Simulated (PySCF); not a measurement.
A molecule has these computed properties:

| Property | Value |
|---|---|
| highest occupied level (M06-2X/def2-TZVP, PySCF; gas phase, geometry PBE-D3(BJ)/def2-SVP) | -17.54 eV |
| mean static polarisability (M06-2X/def2-TZVP, PySCF; gas phase, geometry PBE-D3(BJ)/def2-SVP) | 46.5 bohr³ |
| mean static polarisability (PBE/def2-TZVP, PySCF; gas phase, geometry PBE-D3(BJ)/def2-SVP) | 48.7 bohr³ |
| orbital gap (M06-2X/def2-TZVP, PySCF; gas phase, geometry PBE-D3(BJ)/def2-SVP) | 9.98 eV |
| orbital gap (PBE/def2-TZVP, PySCF; gas phase, geometry PBE-D3(BJ)/def2-SVP) | 5.12 eV |
| highest occupied level (PBE/def2-TZVP, PySCF; gas phase, geometry PBE-D3(BJ)/def2-SVP) | -14.67 eV |

Problem. To which candidate do these values belong?
(A) C5H4O (SMILES O=C1C=CC=C1)
(B) C4H9+ (SMILES C[C+](C)C)
(C) CH4FMoNS2 (SMILES C[N]=[Mo]([F])(=[S])[SH])
(D) C7H8O (SMILES COc1ccccc1)

Solution. B, C4H9+ (SMILES C[C+](C)C). The others differ: C5H4O (SMILES O=C1C=CC=C1) has highest occupied level -6.01 eV (PBE/def2-TZVP, PySCF; gas phase, geometry PBE0-D3(BJ)/def2-SVP) and orbital gap 2.15 eV (PBE/def2-TZVP, PySCF; gas phase, geometry PBE0-D3(BJ)/def2-SVP); CH4FMoNS2 (SMILES C[N]=[Mo]([F])(=[S])[SH]) has highest occupied level -6.40 eV (PBE/def2-TZVP, PySCF; gas phase, geometry r2SCAN-D4/def2-SVP) and orbital gap 2.90 eV (PBE/def2-TZVP, PySCF; gas phase, geometry r2SCAN-D4/def2-SVP); C7H8O (SMILES COc1ccccc1) has highest occupied level -5.35 eV (PBE/def2-TZVP, PySCF; gas phase, geometry r2SCAN-D4/def2-SVP) and highest occupied level -7.53 eV (M06-2X/def2-TZVP, PySCF; gas phase, geometry r2SCAN-D4/def2-SVP).
